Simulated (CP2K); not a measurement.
**C2H4OS (thioacetic acid): GFN1-xTB**

Aim: the vertical ionisation energy of C2H4OS (thioacetic acid) at GFN1-xTB, from 2 runs. 

The calculation is run with CP2K 2026.2.

3 further runs of the same task are left out: 1 that didn't finish, 2 set aside as unsound or not needed.

## (1) Starting point

C2H4OS: 8 atoms, total charge 0, spin state singlet. SMILES: `CC(=O)S`. The coordinates come from a PBE0-D4/def2-TZVP relaxation. This is one conformer, not always the lowest.

Bond lengths: C1–C2 1.502 Å, C2–O3 1.197 Å, C2–S4 1.790 Å, C1–H5 1.089 Å, C1–H6 1.091 Å, C1–H7 1.093 Å, S4–H8 1.343 Å. Angles: C1–C2–O3 124.3°, C1–C2–S4 112.8°, O3–C2–S4 122.9°, C2–C1–H5 109.1°, C2–C1–H6 111.9°, C2–C1–H7 108.4°, C2–S4–H8 94.2°, H5–C1–H6 110.6°, H5–C1–H7 108.7°, H6–C1–H7 108.0°.

## (2) The energy at GFN1-xTB

qs.inp reads:

```
&GLOBAL
    PROJECT_NAME qs
    RUN_TYPE ENERGY
    PRINT_LEVEL MEDIUM
&END GLOBAL

&FORCE_EVAL
    METHOD Quickstep
    &DFT
        &QS
            METHOD XTB
            EPS_DEFAULT 1.0E-10
            &XTB
                GFN_TYPE 1
                CHECK_ATOMIC_CHARGES F
            &END XTB
        &END QS
        ! cluster boundary conditions
        &POISSON
            PERIODIC NONE
            POISSON_SOLVER ANALYTIC
        &END POISSON
        &SCF
            SCF_GUESS ATOMIC
            EPS_SCF 1.0E-06
            MAX_SCF 100
            &DIAGONALIZATION
                ALGORITHM STANDARD
            &END DIAGONALIZATION
            &MIXING
                METHOD BROYDEN_MIXING
                ALPHA 0.2
                NBUFFER 8
            &END MIXING
        &END SCF
        ! extra output
        &PRINT
            &MOMENTS
                PERIODIC F
                REFERENCE COM
                MAX_MOMENT 1
            &END MOMENTS
            &MO ON
                ENERGIES T
                OCCUPATION_NUMBERS T
                NDIGITS 6
                &EACH
                    QS_SCF 0
                &END EACH
                ADD_LAST NUMERIC
            &END MO
            &HIRSHFELD OFF
            &END HIRSHFELD
        &END PRINT
    &END DFT
    ! atoms, cell and kinds
    &SUBSYS
        ! box in angstrom
        &CELL
            ABC 14 16.2 13.8
            PERIODIC NONE
        &END CELL
        &COORD
            C      0.009370     1.055190    -0.001860
            C      0.278630    -0.411990    -0.177640
            O      1.155120    -0.860900    -0.857880
            S     -0.880520    -1.440710     0.717560
            H      0.927940     1.610960    -0.185020
            H     -0.384160     1.280630     0.989940
            H     -0.737970     1.359090    -0.739990
            H     -0.368420    -2.592290     0.254890
        &END COORD
        &TOPOLOGY
            &CENTER_COORDINATES
            &END CENTER_COORDINATES
        &END TOPOLOGY
    &END SUBSYS
&END FORCE_EVAL
```

Launch:

```
$ OMP_NUM_THREADS=1 cp2k.psmp -i qs.inp > qs.out 2>&1
```

What it wrote:

```text
CP2K| version string:                                       CP2K version 2026.2
[...]
 GLOBAL| Method name                                                        CP2K
[...]
 GLOBAL| Run type                                                         ENERGY
[...]
                             - Atoms:                                          8
[...]
                             - Spherical basis functions:                     29
[...]
 Number of electrons:                                                         24
[...]
     1 NoMix/Diag. 0.20E+00    0.0     1.20437208       -14.5516627475 -1.46E+01
[...]
    44 Broy./Diag. 0.20E+00    0.0     0.00000065       -14.7837727587 -1.59E-08
  *** SCF run converged in    44 steps ***
[...]
 TB_DIPOLE| Moment [Debye]         -1.76264525       0.88804769       1.23126848
 TB_DIPOLE| Derivative [a.u.]       0.00000000       0.00000000       0.00000000
[...]
 ENERGY| Total FORCE_EVAL ( QS ) energy [hartree]            -14.783772758705178
[...]
```

It took 0.28 s on 1 thread of Arm Neoverse V2, shared host.

## (3) The doublet cation, same level

gas.inp reads:

```
&GLOBAL
 PROJECT gas
 RUN_TYPE ENERGY
 PRINT_LEVEL MEDIUM
&END
&FORCE_EVAL
 METHOD QS
 &DFT
  CHARGE 1
  MULTIPLICITY 2
  UKS T
  &QS
   METHOD XTB
   EPS_DEFAULT 1.0E-10
   &XTB
    GFN_TYPE 1
    CHECK_ATOMIC_CHARGES F
   &END
  &END
  &POISSON
   PERIODIC NONE
   POISSON_SOLVER ANALYTIC
  &END
  &SCF
   SCF_GUESS ATOMIC
   EPS_SCF 1.0E-06
   MAX_SCF 40
   &OT
    MINIMIZER CG
    PRECONDITIONER FULL_SINGLE_INVERSE
   &END
   &OUTER_SCF
    EPS_SCF 1.0E-06
    MAX_SCF 10
   &END
  &END
  &PRINT
   &MOMENTS
    PERIODIC F
    REFERENCE COM
    MAX_MOMENT 1
   &END
   &MO_CUBES
    NLUMO 3
    NHOMO -1
    WRITE_CUBE F
   &END
   &HIRSHFELD OFF
   &END
  &END
 &END
 &SUBSYS
  &CELL
   ABC 14 16.2 13.8
   PERIODIC NONE
  &END
  &COORD
   C      0.009370     1.055190    -0.001860
   C      0.278630    -0.411990    -0.177640
   O      1.155120    -0.860900    -0.857880
   S     -0.880520    -1.440710     0.717560
   H      0.927940     1.610960    -0.185020
   H     -0.384160     1.280630     0.989940
   H     -0.737970     1.359090    -0.739990
   H     -0.368420    -2.592290     0.254890
  &END
  &TOPOLOGY
   &CENTER_COORDINATES
   &END
  &END
 &END
&END
```

Launch:

```
$ OMP_NUM_THREADS=1 cp2k.psmp -i gas.inp > gas.out 2>&1
```

What it wrote:

```text
CP2K| version string:                                       CP2K version 2026.2
[...]
 GLOBAL| Method name                                                        CP2K
[...]
 GLOBAL| Run type                                                         ENERGY
[...]
                             - Atoms:                                          8
[...]
                             - Spherical basis functions:                     29
[...]
 Number of electrons:                                                         12
[...]
     1 OT CG       0.80E-01    0.0     0.09426351       -13.8587726837 -1.39E+01
[...]
     2 OT CG       0.11E+00    0.0     0.00000094       -14.1939172070 -2.36E-10
  *** SCF run converged in     2 steps ***
[...]
 TB_DIPOLE| Moment [Debye]         -1.30257754       1.64440196       0.79276574
 TB_DIPOLE| Derivative [a.u.]       0.00000000       0.00000000       0.00000000
[...]
 ENERGY| Total FORCE_EVAL ( QS ) energy [hartree]            -14.193917206965496
[...]
```

Wall time 0.89 s (1 thread of Arm Neoverse V2, shared host).

## (4) Outcome

Level: GFN1-xTB.

| quantity | value |
| --- | --- |
| singlet C2H4OS: total energy | -14.78377 Eh |
| singlet C2H4OS: dipole moment (from atomic charges alone) | 2.33 D |
| singlet C2H4OS: HOMO energy | -12.06 eV |
| singlet C2H4OS: dispersion energy | -6.10 kJ/mol |
| doublet cation: total energy | -14.19392 Eh |
| doublet cation: HOMO energy (highest over α and β) | -19.87 eV |
| doublet cation: dispersion energy | -6.10 kJ/mol |
| vertical ionisation energy (to the doublet cation) | 16.051 eV |

In words: The vertical ionisation energy comes to 16.05 eV (1549 kJ/mol). xTB total energies overstate such differences by several eV unless an empirical shift is taken off; none is applied here. The dipole (singlet C2H4OS) comes from point charges on the atoms alone, without atomic dipoles, so it is partial.
